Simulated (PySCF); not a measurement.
H2S, triplet, at the geometry of the source list (a higher spin typed on purpose: for a closed-shell molecule this is an excited state). Base run: HF/6-31G run with PySCF.

The PySCF input:
```python
from pyscf import gto, scf

mol = gto.Mole()
mol.atom = '''
    S    -0.03610000    0.61230000   -0.00000000
    H    -0.93710000   -0.36240000   -0.00000000
    H     0.97320000   -0.24990000    0.00000000
'''
mol.basis = '6-31g'
mol.spin = 2
mol.verbose = 4
mol.build()

mf = scf.UHF(mol)
mf.kernel()
mf.analyze()
```

Each row names what was changed in the base input (with any setting that the change needs).

```csv
change,basis functions,E (Eh),HOMO (eV),dipole (D)
base,17,-398.39760,-3.71,0.76
basis = cc-pVDZ-DK; relativity = spin-free X2C,28,-399.56406,-4.00,0.08
basis = ANO-RCC-VDZP; relativity = none,28,-398.22735,-3.94,1.13
basis = jorge-DZP-DKH; relativity = spin-free X2C,34,-399.56365,-4.04,0.03
basis = jorge-DZP-DKH; relativity = none,34,-398.32736,-4.05,0.01
basis = ANO-RCC-VDZP; relativity = spin-free X2C,28,-399.59402,-3.96,1.12
basis = cc-pVDZ-DK; relativity = spin-free X2C; nucleus = Gaussian (with mol.nucmod = 'G'),28,-399.56371,-4.00,0.08
basis = jorge-DZP-DKH; relativity = spin-free X2C; nucleus = Gaussian (with mol.nucmod = 'G'),34,-399.56331,-4.04,0.03
basis = cc-pVDZ-DK; relativity = none,28,-398.22762,-4.01,0.10
basis = ANO-RCC-VDZP; relativity = spin-free X2C; nucleus = Gaussian (with mol.nucmod = 'G'),28,-399.59366,-3.96,1.12
```

Total energies compare only within one method and basis.

Open shells are given as the SCF converged; they aren't shown to be the lowest states, and a large step between rows can be another state.

Basis sets contracted for a relativistic Hamiltonian are a mismatch without it, so the rows without relativity aren't non-relativistic limits. No row has spin-orbit coupling; sets with core potentials leave out the core electrons.
